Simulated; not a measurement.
Reaction (substitution at a C–N bond): `CNC(C)N` + NH₃ → `CC(N)N` + CH₃NH₂

Calculated with an electronic-structure code (gas phase, PBE0-D4/def2-TZVP geometries, no zero-point term in ΔE). CBS: MP2 limit from def2 TZ/QZ plus the TZ coupled-cluster correction, frozen cores. This one scheme is used for every species. Functionals use def2-TZVPP. B3LYP here is the variant with VWN-RPA as its local correlation; programs differ in this. One conformer a species, not always the lowest.

Problem. Is it downhill or uphill in electronic energy at CCSD(T)/CBS, and by how much? (Best estimate.)

Solution. Computed: Uphill: ΔE = +0.15 eV.

Problem. What do these levels give: revPBE-D4, B3LYP-D4, ωB97X-V, revPBE, BLYP, BHLYP? (Best estimate.)

Solution. The program gave: revPBE-D4 0.15, B3LYP-D4 0.14, ωB97X-V 0.13, revPBE 0.07, BLYP 0.07, BHLYP 0.08 eV.

Largest T1 diagnostic among the species: 0.009.

Leaving LDA and LC-ωPBE aside and taking each functional with its dispersion term where it has one, the values, not all of them listed here, spread over 0.04 eV, from B2PLYP to revPBE-D4. LDA lies +0.07 eV from PBE without D4. In def2-TZVPP, CCSD(T) changes the Hartree–Fock value by +0.10 eV (the triples alone add +0.02 eV) and MP2 changes it by +0.13 eV. The D4 term adds +0.06 eV with B3LYP and +0.03 eV with PBE0; it sums over pairs of atoms, weighted by their polarisabilities, and B3LYP, whose exchange is more repulsive, gets the larger term.

Wall times of runs on species here (4 to 15 atoms): revPBE-D4/def2-TZVPP single point (4 runs), 0.56 to 3.1 s each; LC-wPBE/def2-TZVPP single point (3 runs), 0.75 to 4.1 s each; wB97X-V/def2-TZVPP single point (4 runs), 1.9 to 11 s each; CCSD(T)/def2-TZVPP single point (4 runs), 1.6 s to 10 min each. They ran on 2 to 4 threads of various AMD EPYC and Intel Xeon processors (where recorded). Some hosts were shared, so the times are rough. The program was a development build.
